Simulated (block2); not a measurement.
# NClO (nitrosyl chloride) at DMRG/STO-3G, part 2 of 2

block2 0.5.4. The steps go on from the part before.

## 3. The distorted shape: a single-point energy at DMRG/STO-3G

block2_dmrg.py reads:

```python
import numpy as np
from pyscf import cc, dft, gto, mp, scf
from pyblock2._pyscf.ao2mo import integrals as itg
from pyblock2.driver.core import DMRGDriver, SymmetryTypes

mol = gto.M(atom="""
O      2.325071    -2.183235     1.044510
N      1.377041    -2.444455     0.494790
Cl    -1.052130     0.937900    -0.478040
""", basis="sto-3g", charge=0, spin=0, verbose=3)
print("nao = %d" % (mol.nao))
mf = scf.UHF(mol)
mf.conv_tol = 1e-10
mf.max_cycle = 200
mf.kernel()
if not mf.converged:
    mf = mf.newton().run(mf.mo_coeff, mf.mo_occ)
# make sure the determinant is stable
for _ in range(5):
    mo, _, ok, _ = mf.stability(return_status=True)
    if ok:
        break
    mf.kernel(mf.make_rdm1(mo, mf.mo_occ))
print("reference energy = %.10f" % (mf.e_tot))
print("reference S^2 = %.4f" % (mf.spin_square()[0]))
# single-reference ladder for comparison
ref = mf
pt = mp.MP2(ref, frozen=7).run()
mycc = cc.CCSD(ref, frozen=7)
mycc.max_cycle = 150
mycc.kernel()
print(f"E(MP2) = {pt.e_tot:.10f}")
if mycc.converged:
    print("E(CCSD) = %.10f" % (mycc.e_tot))
    print(f"CCSD(T) total energy = {mycc.e_tot + mycc.ccsd_t():.10f}")
# a few density functionals on the same geometry and basis
ks = dft.UKS(mol, xc="lda,vwn5").set(conv_tol=1e-9, verbose=3).run(mf.make_rdm1())
if ks.converged:
    print("E(SVWN5) = %.8f" % (ks.e_tot))
ks = dft.UKS(mol, xc="blyp").set(conv_tol=1e-9, verbose=3).run(mf.make_rdm1())
if ks.converged:
    print(f"E(BLYP) = {ks.e_tot:.8f}")
ks = dft.UKS(mol, xc="m062x").set(conv_tol=1e-9, verbose=3).run(mf.make_rdm1())
if ks.converged:
    print("E(M06-2X) = %.8f" % (ks.e_tot))
ks = dft.UKS(mol, xc="pbe0").set(conv_tol=1e-9, verbose=3).run(mf.make_rdm1())
if ks.converged:
    print(f"E(PBE0) = {ks.e_tot:.8f}")
ks = dft.UKS(mol, xc="m06l").set(conv_tol=1e-9, verbose=3).run(mf.make_rdm1())
if ks.converged:
    print(f"E(M06-L) = {ks.e_tot:.8f}")
ncas, n_elec, spin, ecore, h1e, g2e, orb_sym = itg.get_uhf_integrals(mf, ncore=7, ncas=12, pg_symm=False, g2e_symm=8)
dmrg = DMRGDriver(scratch="./tmp", symm_type=SymmetryTypes.SZ, stack_mem=1500 << 20, n_threads=1)
dmrg.initialize_system(n_sites=ncas, n_elec=n_elec, spin=spin, orb_sym=orb_sym)
mpo = dmrg.get_qc_mpo(h1e=h1e, g2e=g2e, ecore=ecore, iprint=0)
psi = dmrg.get_random_mps(tag="GS", bond_dim=75, nroots=1)
bond_dims = [75] * 2 + [112] * 3 + [150] * 4
noises = [0.0001] * 2 + [0.0001] * 3 + [1e-05] * 4 + [0]
thrds = [1e-09] * 9
e = dmrg.dmrg(mpo, psi, n_sweeps=15, tol=1e-06, bond_dims=bond_dims, noises=noises, thrds=thrds, iprint=2)
ms, dws, es = dmrg.get_dmrg_results()
print("discarded weight = %.3e" % (dws[-1]))
print(f"E(final) = {e:.10f}")
dm1 = dmrg.get_1pdm(psi)
print("occupation numbers =", np.round(np.concatenate([np.linalg.eigvalsh(x)[::-1] for x in dm1]), 5).tolist())
print("orbital entropies =", np.round(dmrg.get_orbital_entropies(psi, orb_type=1), 4).tolist())
print("max block entropy = %.4f" % (max(dmrg.get_bipartite_entanglement(psi))))
```

Started as:

```
$ python block2_dmrg.py
```

Standard output:

```text
nao = 19
converged SCF energy = -582.063502943627  <S^2> = 1.096459  2S+1 = 2.3207404
<class 'pyscf.scf.uhf.UHF'> wavefunction has an internal instability
converged SCF energy = -582.063766882619  <S^2> = 1.0974809  2S+1 = 2.3216209
<class 'pyscf.scf.uhf.UHF'> wavefunction is stable in the internal stability analysis
reference energy = -582.0637668826
reference S^2 = 1.0975
E(UMP2) = -582.165366172915  E_corr = -0.101599290295612
E(SCS-UMP2) = -582.162724946495  E_corr = -0.0989580638752705
E(UCCSD) = -582.185168809396  E_corr = -0.1214019267766037
E(MP2) = -582.1653661729
E(CCSD) = -582.1851688094
UCCSD(T) correction = -0.0021569626231109
CCSD(T) total energy = -582.1873257720

WARN: HOMO -0.0922179887605911 >= LUMO -0.0921707563365246

WARN: HOMO -0.0899821963812139 >= LUMO -0.08904596299447

WARN: HOMO -0.112693798656665 >= LUMO -0.112649339531198

WARN: HOMO -0.111185607938224 >= LUMO -0.110864157960657

WARN: HOMO -0.0332322668141816 >= LUMO -0.0331930688839358

WARN: HOMO -0.0918406134902438 >= LUMO -0.0910151914040219

WARN: HOMO 0.0243711011041336 >= LUMO 0.0244396906943233

WARN: HOMO 0.0305951904790895 >= LUMO 0.0314301143789007

WARN: HOMO 0.0234807040164028 >= LUMO 0.0241047927879868

WARN: HOMO 0.0280128835866818 >= LUMO 0.0288445082325806

WARN: HOMO -0.0686214717660556 >= LUMO -0.0683368270513216

WARN: HOMO -0.0623980154816475 >= LUMO -0.0621232181250185

WARN: HOMO 0.0110657545584975 >= LUMO 0.011234976700077

SCF not converged.
SCF energy = -576.182573257086 after 50 cycles  <S^2> = 0.93375647  2S+1 = 2.1760115

WARN: HOMO -0.0758176479348097 >= LUMO -0.0757720482838526

WARN: HOMO -0.0961230661781967 >= LUMO -0.0960671626715952

WARN: HOMO -0.0951758799019737 >= LUMO -0.095021733988115

WARN: HOMO 0.11190183658431 >= LUMO 0.111924867904968

WARN: HOMO 0.0812152454982088 >= LUMO 0.0820928450654313

WARN: HOMO 0.0805613200020573 >= LUMO 0.0810388611821244

WARN: HOMO 0.0789490378357138 >= LUMO 0.0794337313612003

WARN: HOMO -0.126110351472976 >= LUMO -0.125574754263334

WARN: HOMO -0.127393157569973 >= LUMO -0.127029962659204

SCF not converged.
SCF energy = -582.920616134591 after 50 cycles  <S^2> = 2.5968987e-09  2S+1 = 1
converged SCF energy = -583.252762031402  <S^2> = 0.99064412  2S+1 = 2.2276841
E(M06-2X) = -583.25276203

WARN: HOMO -0.139405630248798 >= LUMO -0.139346968056891

SCF not converged.
SCF energy = -582.981667412313 after 50 cycles  <S^2> = 0.99568705  2S+1 = 2.232207

WARN: HOMO -0.0516848950546667 >= LUMO -0.0516478407758161

WARN: HOMO -0.0509132175564685 >= LUMO -0.05040008157221

WARN: HOMO 0.0105444015655725 >= LUMO 0.0106589315920675

WARN: HOMO -0.0183529917752887 >= LUMO -0.017563659232338

SCF not converged.
SCF energy = -578.737839275276 after 50 cycles  <S^2> = 0.99498574  2S+1 = 2.2315786
Environment initialization | Nsites =    12 | Center =     0
 INIT-R <-- Site =    9 ..  Bmem =   400 B Rmem =   400 B T = 0.00
 INIT-R <-- Site =    8 ..  Bmem = 14.8 KB Rmem = 14.8 KB T = 0.00
 INIT-R <-- Site =    7 ..  Bmem =  263 KB Rmem =  263 KB T = 0.00
 INIT-R <-- Site =    6 ..  Bmem = 4.83 MB Rmem =  554 KB T = 0.02
 INIT-R <-- Site =    5 ..  Bmem = 10.4 MB Rmem =  634 KB T = 0.03
 INIT-R <-- Site =    4 ..  Bmem = 11.8 MB Rmem =  870 KB T = 0.20
 INIT-R <-- Site =    3 ..  Bmem = 9.26 MB Rmem =  637 KB T = 0.05
 INIT-R <-- Site =    2 ..  Bmem = 6.67 MB Rmem =  393 KB T = 0.04
 INIT-R <-- Site =    1 ..  Bmem = 3.99 MB Rmem =  316 KB T = 0.03
 INIT-R <-- Site =    0 ..  Bmem = 3.19 MB Rmem =  194 KB T = 0.02
Time init sweep =        0.398 | MaxBmem = 11.8 MB | MaxRmem =  870 KB
 | Tread = 0.000 | Twrite = 0.005 | Tfpread = 0.000 | Tfpwrite = 0.004 | data = 3.79 MB | cpsd = 3.03 MB | Tasync = 0.000

[... 2 lines left out ...]
 --> Site =    1-   2 .. Mmps =   16 Ndav =   8 E =   -579.4128894925 Error = 0.00e+00 FLOPS = 2.48e+08 Tdav = 0.00 T = 0.02
[... 2 lines left out ...]
 --> Site =    4-   5 .. Mmps =   75 Ndav =  19 E =   -580.1666240321 Error = 4.62e-08 FLOPS = 4.21e+09 Tdav = 0.03 T = 0.10
[... 2 lines left out ...]
 --> Site =    7-   8 .. Mmps =   75 Ndav =  80 E =   -582.1685814859 Error = 1.41e-06 FLOPS = 8.90e+09 Tdav = 0.27 T = 0.31
[... 2 lines left out ...]
 --> Site =   10-  11 .. Mmps =   28 Ndav =   1 E =   -582.1685802187 Error = 1.07e-20 FLOPS = 1.27e+09 Tdav = 0.00 T = 0.00
[... 11 lines left out ...]
 <-- Site =    8-   9 .. Mmps =   64 Ndav =  16 E =   -582.1685806122 Error = 0.00e+00 FLOPS = 6.16e+09 Tdav = 0.01 T = 0.03
[... 2 lines left out ...]
 <-- Site =    5-   6 .. Mmps =   75 Ndav =  17 E =   -582.1759799264 Error = 4.08e-07 FLOPS = 1.04e+10 Tdav = 0.06 T = 0.23
[... 2 lines left out ...]
 <-- Site =    2-   3 .. Mmps =   75 Ndav =   2 E =   -582.1883605259 Error = 6.14e-10 FLOPS = 4.28e+09 Tdav = 0.00 T = 0.02
[... 11 lines left out ...]
 --> Site =    0-   1 .. Mmps =    4 Ndav =   1 E =   -582.1883605255 Error = 0.00e+00 FLOPS = 1.26e+09 Tdav = 0.00 T = 0.00
[... 2 lines left out ...]
 --> Site =    3-   4 .. Mmps =  112 Ndav =   3 E =   -582.1883606012 Error = 1.74e-11 FLOPS = 6.77e+09 Tdav = 0.00 T = 0.03
[... 2 lines left out ...]
 --> Site =    6-   7 .. Mmps =  112 Ndav =  14 E =   -582.1883739468 Error = 1.05e-07 FLOPS = 1.11e+10 Tdav = 0.07 T = 0.27
[... 2 lines left out ...]
 --> Site =    9-  10 .. Mmps =  112 Ndav =   2 E =   -582.1886164453 Error = 4.65e-13 FLOPS = 3.75e+09 Tdav = 0.00 T = 0.02
[... 11 lines left out ...]
 <-- Site =    9-  10 .. Mmps =   16 Ndav =   1 E =   -582.1886164453 Error = 0.00e+00 FLOPS = 3.40e+09 Tdav = 0.00 T = 0.01
[... 2 lines left out ...]
 <-- Site =    6-   7 .. Mmps =  112 Ndav =  16 E =   -582.1886248892 Error = 7.57e-07 FLOPS = 1.60e+10 Tdav = 0.10 T = 0.31
[... 2 lines left out ...]
 <-- Site =    3-   4 .. Mmps =  112 Ndav =   3 E =   -582.1887636920 Error = 5.56e-08 FLOPS = 7.77e+09 Tdav = 0.01 T = 0.05
[... 2 lines left out ...]
 <-- Site =    0-   1 .. Mmps =   19 Ndav =   1 E =   -582.1887636666 Error = 5.14e-21 FLOPS = 1.74e+09 Tdav = 0.00 T = 0.01
[... 11 lines left out ...]
 --> Site =    2-   3 .. Mmps =   53 Ndav =   1 E =   -582.1887636666 Error = 0.00e+00 FLOPS = 3.68e+09 Tdav = 0.00 T = 0.02
[... 2 lines left out ...]
 --> Site =    5-   6 .. Mmps =  112 Ndav =   4 E =   -582.1887641355 Error = 4.22e-07 FLOPS = 1.14e+10 Tdav = 0.04 T = 0.29
[... 2 lines left out ...]
 --> Site =    8-   9 .. Mmps =  112 Ndav =   5 E =   -582.1887644809 Error = 3.95e-07 FLOPS = 6.73e+09 Tdav = 0.01 T = 0.04
[... 11 lines left out ...]
 <-- Site =   10-  11 .. Mmps =    4 Ndav =   1 E =   -582.1887644800 Error = 0.00e+00 FLOPS = 1.83e+09 Tdav = 0.00 T = 0.00
[... 2 lines left out ...]
 <-- Site =    7-   8 .. Mmps =  150 Ndav =   4 E =   -582.1887645995 Error = 3.29e-09 FLOPS = 1.29e+10 Tdav = 0.02 T = 0.06
[... 2 lines left out ...]
 <-- Site =    4-   5 .. Mmps =  150 Ndav =   7 E =   -582.1888792499 Error = 3.68e-08 FLOPS = 1.17e+10 Tdav = 0.08 T = 0.20
[... 2 lines left out ...]
 <-- Site =    1-   2 .. Mmps =  118 Ndav =   1 E =   -582.1888796261 Error = 1.75e-20 FLOPS = 3.35e+09 Tdav = 0.00 T = 0.02
[... 11 lines left out ...]
 --> Site =    1-   2 .. Mmps =   16 Ndav =   1 E =   -582.1888796261 Error = 0.00e+00 FLOPS = 2.90e+09 Tdav = 0.00 T = 0.02
[... 2 lines left out ...]
 --> Site =    4-   5 .. Mmps =  150 Ndav =   3 E =   -582.1888796927 Error = 1.61e-08 FLOPS = 1.12e+10 Tdav = 0.04 T = 0.15
 --> Site =    5-   6 .. Mmps =  150 Ndav =  14 E =   -582.1888800640 Error = 4.28e-08 FLOPS = 1.26e+10 Tdav = 0.24 T = 0.57
 --> Site =    6-   7 .. Mmps =  150 Ndav =  27 E =   -582.1888826734 Error = 1.98e-08 FLOPS = 1.26e+10 Tdav = 0.41 T = 0.74
 --> Site =    7-   8 .. Mmps =  150 Ndav =  16 E =   -582.1888945316 Error = 1.47e-08 FLOPS = 1.70e+10 Tdav = 0.07 T = 0.14
 --> Site =    8-   9 .. Mmps =  150 Ndav =   1 E =   -582.1888945299 Error = 1.32e-08 FLOPS = 5.03e+09 Tdav = 0.00 T = 0.05
 --> Site =    9-  10 .. Mmps =  139 Ndav =   1 E =   -582.1888945299 Error = 5.12e-20 FLOPS = 2.95e+09 Tdav = 0.00 T = 0.03
 --> Site =   10-  11 .. Mmps =   26 Ndav =   1 E =   -582.1888945299 Error = 1.45e-20 FLOPS = 2.16e+09 Tdav = 0.00 T = 0.01
[... 8 lines left out ...]
Sweep =    7 | Direction = backward | Bond dimension =  150 | Noise =  1.00e-05 | Dav threshold =  1.00e-09
 <-- Site =   10-  11 .. Mmps =    4 Ndav =   1 E =   -582.1888945299 Error = 0.00e+00 FLOPS = 2.28e+09 Tdav = 0.00 T = 0.00
 <-- Site =    9-  10 .. Mmps =   16 Ndav =   1 E =   -582.1888945299 Error = 0.00e+00 FLOPS = 1.97e+09 Tdav = 0.00 T = 0.02
 <-- Site =    8-   9 .. Mmps =   64 Ndav =   1 E =   -582.1888945299 Error = 0.00e+00 FLOPS = 4.46e+09 Tdav = 0.00 T = 0.04
 <-- Site =    7-   8 .. Mmps =  150 Ndav =   2 E =   -582.1888945317 Error = 4.42e-09 FLOPS = 1.10e+10 Tdav = 0.01 T = 0.07
 <-- Site =    6-   7 .. Mmps =  150 Ndav =   4 E =   -582.1888946585 Error = 6.66e-08 FLOPS = 1.36e+10 Tdav = 0.06 T = 0.37
 <-- Site =    5-   6 .. Mmps =  150 Ndav =   6 E =   -582.1888951571 Error = 2.27e-08 FLOPS = 1.36e+10 Tdav = 0.11 T = 0.45
 <-- Site =    4-   5 .. Mmps =  150 Ndav =   4 E =   -582.1888952006 Error = 3.97e-08 FLOPS = 1.16e+10 Tdav = 0.05 T = 0.17
 <-- Site =    3-   4 .. Mmps =  150 Ndav =   2 E =   -582.1888951401 Error = 4.08e-09 FLOPS = 7.59e+09 Tdav = 0.01 T = 0.08
 <-- Site =    2-   3 .. Mmps =  150 Ndav =   1 E =   -582.1888951362 Error = 9.84e-13 FLOPS = 4.04e+09 Tdav = 0.00 T = 0.04
 <-- Site =    1-   2 .. Mmps =  117 Ndav =   1 E =   -582.1888951362 Error = 1.23e-20 FLOPS = 2.73e+09 Tdav = 0.00 T = 0.02
 <-- Site =    0-   1 .. Mmps =   19 Ndav =   1 E =   -582.1888951362 Error = 5.87e-21 FLOPS = 1.73e+09 Tdav = 0.00 T = 0.01
Time elapsed =      8.839 | E =    -582.1888952006 | DE = -6.69e-07 | DW = 6.66077e-08
Time sweep =        1.273 | 2.93 GFLOP/SWP
 | Dmem = 3.92 MB (4%) | Imem = 96.0 KB (97%) | Hmem = 96.2 MB | Wmem = 98.0 KB | Pmem = 1.09 MB
 | Tread = 0.014 | Twrite = 0.020 | Tfpread = 0.014 | Tfpwrite = 0.019 | Tmporead = 0.000
 | data = 15.3 MB | cpsd = 11.5 MB | Tasync = 0.000
 | Trot = 0.037 | Tctr = 0.000 | Tint = 0.001 | Tmid = 0.000 | Tdctr = 0.001 | Tdiag = 0.007 | Tinfo = 0.004
 | Teff = 0.878 | Tprt = 0.046 | Teig = 0.253 | Tblk = 1.208 | Tmve = 0.065 | Tdm = 0.002 | Tsplt = 0.009 | Tsvd = 0.000 | Torth = 0.000

Sweep =    8 | Direction =  forward | Bond dimension =  150 | Noise =  1.00e-05 | Dav threshold =  1.00e-09
 --> Site =    0-   1 .. Mmps =    4 Ndav =   1 E =   -582.1888951362 Error = 0.00e+00 FLOPS = 1.93e+09 Tdav = 0.00 T = 0.00
 --> Site =    1-   2 .. Mmps =   16 Ndav =   1 E =   -582.1888951362 Error = 0.00e+00 FLOPS = 2.45e+09 Tdav = 0.00 T = 0.02
 --> Site =    2-   3 .. Mmps =   63 Ndav =   1 E =   -582.1888951362 Error = 0.00e+00 FLOPS = 4.05e+09 Tdav = 0.00 T = 0.03
 --> Site =    3-   4 .. Mmps =  150 Ndav =   2 E =   -582.1888951401 Error = 8.92e-12 FLOPS = 8.33e+09 Tdav = 0.01 T = 0.06
 --> Site =    4-   5 .. Mmps =  150 Ndav =   3 E =   -582.1888952012 Error = 1.74e-08 FLOPS = 1.19e+10 Tdav = 0.04 T = 0.15
 --> Site =    5-   6 .. Mmps =  150 Ndav =   3 E =   -582.1888952060 Error = 4.90e-08 FLOPS = 1.37e+10 Tdav = 0.05 T = 0.39
 --> Site =    6-   7 .. Mmps =  150 Ndav =  27 E =   -582.1888974885 Error = 3.40e-08 FLOPS = 1.24e+10 Tdav = 0.43 T = 0.75
 --> Site =    7-   8 .. Mmps =  150 Ndav =   3 E =   -582.1888974959 Error = 1.95e-08 FLOPS = 1.13e+10 Tdav = 0.02 T = 0.10
 --> Site =    8-   9 .. Mmps =  150 Ndav =   1 E =   -582.1888974947 Error = 1.30e-08 FLOPS = 4.60e+09 Tdav = 0.00 T = 0.05
 --> Site =    9-  10 .. Mmps =  139 Ndav =   1 E =   -582.1888974947 Error = 4.51e-20 FLOPS = 2.62e+09 Tdav = 0.00 T = 0.03
 --> Site =   10-  11 .. Mmps =   26 Ndav =   1 E =   -582.1888974947 Error = 5.27e-21 FLOPS = 2.01e+09 Tdav = 0.00 T = 0.01
Time elapsed =     10.426 | E =    -582.1888974959 | DE = -2.30e-06 | DW = 4.89949e-08
Time sweep =        1.587 | 6.39 GFLOP/SWP
 | Dmem = 3.94 MB (4%) | Imem = 96.0 KB (97%) | Hmem = 96.0 MB | Wmem = 98.9 KB | Pmem = 1.09 MB
 | Tread = 0.027 | Twrite = 0.020 | Tfpread = 0.026 | Tfpwrite = 0.019 | Tmporead = 0.000
 | data = 16.0 MB | cpsd = 12.2 MB | Tasync = 0.000
 | Trot = 0.040 | Tctr = 0.001 | Tint = 0.001 | Tmid = 0.000 | Tdctr = 0.015 | Tdiag = 0.007 | Tinfo = 0.005
 | Teff = 0.891 | Tprt = 0.038 | Teig = 0.558 | Tblk = 1.518 | Tmve = 0.069 | Tdm = 0.002 | Tsplt = 0.011 | Tsvd = 0.000 | Torth = 0.000

Sweep =    9 | Direction = backward | Bond dimension =  150 | Noise =  0.00e+00 | Dav threshold =  1.00e-07
 <-- Site =   10-  11 .. Mmps =    4 Ndav =   1 E =   -582.1888974947 Error = 0.00e+00 FLOPS = 2.19e+09 Tdav = 0.00 T = 0.00
 <-- Site =    9-  10 .. Mmps =   16 Ndav =   1 E =   -582.1888974947 Error = 0.00e+00 FLOPS = 2.60e+09 Tdav = 0.00 T = 0.02
 <-- Site =    8-   9 .. Mmps =   64 Ndav =   1 E =   -582.1888974947 Error = 0.00e+00 FLOPS = 4.52e+09 Tdav = 0.00 T = 0.04
 <-- Site =    7-   8 .. Mmps =  149 Ndav =   1 E =   -582.1888974947 Error = 3.07e-21 FLOPS = 1.05e+10 Tdav = 0.01 T = 0.06
 <-- Site =    6-   7 .. Mmps =  150 Ndav =   1 E =   -582.1888974947 Error = 3.45e-18 FLOPS = 1.42e+10 Tdav = 0.02 T = 0.32
 <-- Site =    5-   6 .. Mmps =  150 Ndav =   2 E =   -582.1888979422 Error = 1.21e-09 FLOPS = 1.49e+10 Tdav = 0.04 T = 0.38
 <-- Site =    4-   5 .. Mmps =  150 Ndav =   2 E =   -582.1888981631 Error = 4.83e-10 FLOPS = 1.35e+10 Tdav = 0.03 T = 0.14
 <-- Site =    3-   4 .. Mmps =  150 Ndav =   1 E =   -582.1888981616 Error = 8.72e-19 FLOPS = 9.39e+09 Tdav = 0.01 T = 0.07
 <-- Site =    2-   3 .. Mmps =   71 Ndav =   1 E =   -582.1888981616 Error = 2.37e-20 FLOPS = 5.49e+09 Tdav = 0.00 T = 0.04
 <-- Site =    1-   2 .. Mmps =   20 Ndav =   1 E =   -582.1888981616 Error = 9.15e-21 FLOPS = 2.23e+09 Tdav = 0.00 T = 0.01
 <-- Site =    0-   1 .. Mmps =    4 Ndav =   1 E =   -582.1888981616 Error = 9.08e-23 FLOPS = 1.45e+08 Tdav = 0.00 T = 0.00
Time elapsed =     11.523 | E =    -582.1888981631 | DE = -6.67e-07 | DW = 1.21379e-09
Time sweep =        1.097 | 1.38 GFLOP/SWP
 | Dmem = 4.27 MB (5%) | Imem = 96.0 KB (97%) | Hmem = 99.0 MB | Wmem = 116 KB | Pmem = 0 B
 | Tread = 0.014 | Twrite = 0.018 | Tfpread = 0.013 | Tfpwrite = 0.017 | Tmporead = 0.000
 | data = 14.4 MB | cpsd = 10.6 MB | Tasync = 0.000
 | Trot = 0.041 | Tctr = 0.000 | Tint = 0.001 | Tmid = 0.000 | Tdctr = 0.001 | Tdiag = 0.007 | Tinfo = 0.004
 | Teff = 0.886 | Tprt = 0.000 | Teig = 0.113 | Tblk = 1.030 | Tmve = 0.066 | Tdm = 0.000 | Tsplt = 0.008 | Tsvd = 0.000 | Torth = 0.000

discarded weight = 1.214e-09
E(final) = -582.1888981631
occupation numbers = [1.0, 0.99999, 0.99904, 0.99818, 0.99572, 0.99255, 0.9916, 0.98789, 0.9578, 0.05606, 0.01372, 0.00746, 1.0, 1.0, 1.0, 1.0, 0.99888, 0.99499, 0.98891, 0.97426, 0.96157, 0.04191, 0.02771, 0.01176]
orbital entropies = [0.0447, 0.0001, 0.0417, 0.3114, 0.2424, 0.098, 0.114, 0.0584, 0.4087, 0.3203, 0.5014, 0.1289]
max block entropy = 0.9203
```

It took 28 s on 1 thread of Intel Xeon 6975P-C (Granite Rapids), shared host; peak memory 0.39 GiB.

## 4. Summary of results

The summary covers parts 1 to 2.

Level: DMRG/STO-3G, 7 core orbitals frozen.

| quantity | value |
| --- | --- |
| run 1, DMRG/STO-3G: total energy | -582.23315 Eh |
| run 1, DMRG/STO-3G: T1 diagnostic of the CCSD step | 0.017 |
| distorted shape: total energy | -582.18890 Eh |
| energy change with the N2–Cl3 bond stretched from 1.944 to 4.276 Å | 1.204 eV |

With the N2–Cl3 bond stretched from 1.944 to 4.276 Å the energy rises by 1.20 eV (116 kJ/mol). The first shape isn't relaxed at this level, so the change isn't measured from a minimum. The minimal basis adds a large error of its own.
